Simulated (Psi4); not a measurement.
# UB3LYP/6-31G(d) (Cartesian functions) run of C2HO (ethynyloxy radical)

Aim: the energy change on altering one bond length of C2HO (ethynyloxy radical) at UB3LYP/6-31G* (Cartesian functions), from 2 runs. 

The calculation is run with Psi4 1.11.

2 further runs of the same task are left out: 1 that didn't finish, 1 set aside as unsound or not needed.

## Step 1: The structure to begin with

C2HO has 4 atoms, charge 0, and is taken as a doublet. As SMILES, `C#C[O]`. The coordinates come from a PBE0-D4/def2-TZVP relaxation.

Bond lengths: C1–C2 1.288 Å, C2–O3 1.167 Å, C1–H4 1.072 Å. Angles: C1–C2–O3 170.9°, C2–C1–H4 137.7°.

## Step 2: A single-point energy at UB3LYP/6-31G(d) (Cartesian functions)

Contents of job.json:

```json
{
 "schema_name": "qcschema_input",
 "schema_version": 1,
 "molecule": {
  "schema_name": "qcschema_molecule",
  "schema_version": 2,
  "symbols": ["C", "C", "O", "H"],
  "geometry": [-1.06297095, 0.41082646, -0.78952757, 0.64685325, -0.74946538, 0.49586414, 2.01973928, -2.09098196, 1.58132282, -1.49874179, 2.31585937, -1.32583185],
  "molecular_charge": 0,
  "molecular_multiplicity": 2,
  "fix_symmetry": "c1"
 },
 "driver": "energy",
 "model": {
  "method": "b3lyp",
  "basis": "6-31G*"
 },
 "keywords": {
  "reference": "uks",
  "puream": false,
  "e_convergence": 1e-09,
  "d_convergence": 1e-08,
  "scf_type": "pk",
  "dft_radial_points": 99,
  "dft_spherical_points": 590,
  "maxiter": 100
 }
}
```

The run is started by

```console
$ psi4 --qcschema job.json -n 1 --memory 1600MB
```

stdout:

```text
[...]
  Running in c1 symmetry.
[...]
  Nuclear repulsion =   52.604309614019783
[...]
  Multiplicity = 2
[...]
  Nalpha       = 11
  Nbeta        = 10
[...]
    Number of basis functions: 47
[...]
   @UKS iter   1:  -151.82582825217682   -3.71096e-01   9.69128e-03 DIIS/ADIIS
[...]
   @UKS iter  13:  -151.92272293140564   -1.45519e-11   7.83535e-09 DIIS
[...]
   @S^2 Observed:                7.576438403E-01
[...]
    Orbital Energies [Eh]
    ---------------------
    Alpha Occupied:
       1A    -19.229746     2A    -10.310871     3A    -10.234550
       4A     -1.130003     5A     -0.790783     6A     -0.552256
       7A     -0.509105     8A     -0.476294     9A     -0.452789
      10A     -0.288273    11A     -0.267826
    Alpha Virtual:
      12A      0.016801    13A      0.046612    14A      0.120528
      15A      0.209416    16A      0.343204    17A      0.486710
      18A      0.513692    19A      0.536239    20A      0.569056
      21A      0.596685    22A      0.721603    23A      0.768721
      24A      0.899194    25A      0.962357    26A      1.002503
[...]
  @UKS Final Energy:  -151.92272293140564
   => Energetics <=
    Nuclear Repulsion Energy =             52.6043096140197832
    One-Electron Energy =                -309.5431600658716889
    Two-Electron Energy =                 120.9473560582150498
    DFT Exchange-Correlation Energy =     -15.9312285377687743
    Empirical Dispersion Energy =           0.0000000000000000
    VV10 Nonlocal Energy =                  0.0000000000000000
    Total Energy =                       -151.9227229314056444
[...]
 Multipole Moments:
 ------------------------------------------------------------------------------------
     Multipole            Electronic (a.u.)      Nuclear  (a.u.)        Total (a.u.)
 ------------------------------------------------------------------------------------
 L = 1.  Multiply by 2.5417464519 to convert [e a0] to [Debye]
 Dipole X            :          0.9510218           -1.0521430           -0.1011212
 Dipole Y            :         -0.9242963            1.5713089            0.6470126
 Dipole Z            :          0.7510987           -0.9021909           -0.1510922
 Magnitude           :                                                    0.6720712
[...]
```

The result, in JSON:

```text
{
 "driver": "energy",
 "model": {
  "method": "b3lyp",
  "basis": "6-31G*"
 },
 "success": true,
 "return_result": -151.92272293140564,
 "properties": {
  "calcinfo_nbasis": 47,
  "calcinfo_nmo": 47,
  "calcinfo_nalpha": 11,
  "calcinfo_nbeta": 10,
  "calcinfo_natom": 4,
  "nuclear_repulsion_energy": 52.60430961401978,
  "return_energy": -151.92272293140564,
  "scf_one_electron_energy": -309.5431600658717,
  "scf_two_electron_energy": 120.94735605821505,
  "scf_xc_energy": -15.931228537768774,
  "scf_dipole_moment": [-0.10112119915141349, 0.6470125959618843, -0.15109217265714792],
  "scf_total_energy": -151.92272293140564,
  "scf_iterations": 13
 }
}
```

Run time: 6 s. Hardware: 1 thread of AMD EPYC 9B45 (Zen 5), shared host; peak memory 0.5 GiB.

## Step 3: The distorted shape: energy and gradient at UB3LYP/6-31G(d) (Cartesian functions)

Contents of calc.in:

```
memory 1600 mb

molecule {
  0 2
  C     -0.780455     0.430375    -0.590124
  C      0.124345    -0.183625     0.090076
  O      1.068800    -1.106500     0.836800
  H     -1.011055     1.438475    -0.873924
  symmetry c1
  no_reorient
  no_com
}

set basis 6-31G*
set reference uks
set puream false
set e_convergence 1e-09
set d_convergence 1e-08
set scf_type pk
set dft_radial_points 99
set dft_spherical_points 590
set maxiter 100

E, wfn = gradient("b3lyp", return_wfn=True)
```

The run is started by

```console
$ psi4 -n 1 calc.in calc.out
```

calc.out:

```text
[...]
  Running in c1 symmetry.
[...]
  Nuclear repulsion =   46.166846053474181
[...]
  Multiplicity = 2
[...]
  Nalpha       = 11
  Nbeta        = 10
[...]
    Number of basis functions: 47
[...]
   @UKS iter   1:  -151.75405665865327   -7.53918e-01   8.67545e-03 ADIIS/DIIS
[...]
   @UKS iter  17:  -151.83804601047800   -1.13687e-13   2.36647e-09 DIIS
[...]
   @S^2 Observed:                7.758685710E-01
[...]
    Orbital Energies [Eh]
    ---------------------
    Alpha Occupied:
       1A    -19.256244     2A    -10.316030     3A    -10.260356
       4A     -1.001998     5A     -0.791272     6A     -0.565768
       7A     -0.479103     8A     -0.420180     9A     -0.382236
      10A     -0.315672    11A     -0.296742
    Alpha Virtual:
      12A     -0.033017    13A      0.001821    14A      0.011924
      15A      0.149279    16A      0.349657    17A      0.497019
      18A      0.509122    19A      0.532794    20A      0.563088
      21A      0.613603    22A      0.645442    23A      0.711697
      24A      0.886080    25A      0.911589    26A      0.920939
[...]
  @UKS Final Energy:  -151.83804601047800
   => Energetics <=
    Nuclear Repulsion Energy =             46.1668460534741811
    One-Electron Energy =                -297.0214001396282129
    Two-Electron Energy =                 114.7748744725607395
    DFT Exchange-Correlation Energy =     -15.7583663968847123
    Empirical Dispersion Energy =           0.0000000000000000
    VV10 Nonlocal Energy =                  0.0000000000000000
    Total Energy =                       -151.8380460104779957
[...]
 Multipole Moments:
 ------------------------------------------------------------------------------------
     Multipole            Electronic (a.u.)      Nuclear  (a.u.)        Total (a.u.)
 ------------------------------------------------------------------------------------
 L = 1.  Multiply by 2.5417464519 to convert [e a0] to [Debye]
 Dipole X            :         -7.1743139            6.8080880           -0.3662259
 Dipole Y            :         11.9636715          -11.2117923            0.7518792
 Dipole Z            :         -5.6700268            5.3293829           -0.3406438
 Magnitude           :                                                    0.9030404
[...]
  -Total Gradient:
     Atom            X                  Y                   Z
    ------   -----------------  -----------------  -----------------
       1       -0.051017800942     0.026429197864    -0.037291248646
       2       -0.065709246409     0.076826575281    -0.053598358609
       3        0.109974785808    -0.103463210057     0.086433377370
       4        0.006752058049     0.000207411898     0.004456097983
[...]
```

Run time: 7.8 s. Hardware: 1 thread of AMD EPYC 9B45 (Zen 5), shared host; peak memory 0.49 GiB.

## Step 4: What came out

Level: UB3LYP/6-31G* (Cartesian functions).

```
                                                         quantity          value
                                        first shape: total energy  -151.92272 Eh
                                       first shape: dipole moment         1.71 D
                  first shape: HOMO energy (highest over α and β)       -6.89 eV
                   first shape: LUMO energy (lowest over α and β)       -4.30 eV
                                                first shape: ⟨S²⟩          0.758
                                    distorted shape: total energy  -151.83805 Eh
                                   distorted shape: dipole moment         2.30 D
              distorted shape: HOMO energy (highest over α and β)       -7.68 eV
               distorted shape: LUMO energy (lowest over α and β)       -5.02 eV
                                            distorted shape: ⟨S²⟩          0.776
                        distorted shape: largest force on an atom     8.947 eV/Å
energy change with the C2–O3 bond stretched from 1.167 to 1.517 Å       2.304 eV
```

What this shows: With the C2–O3 bond stretched from 1.167 to 1.517 Å the energy rises by 2.30 eV (222 kJ/mol). The first shape isn't relaxed at this level, so the change isn't measured from a minimum.
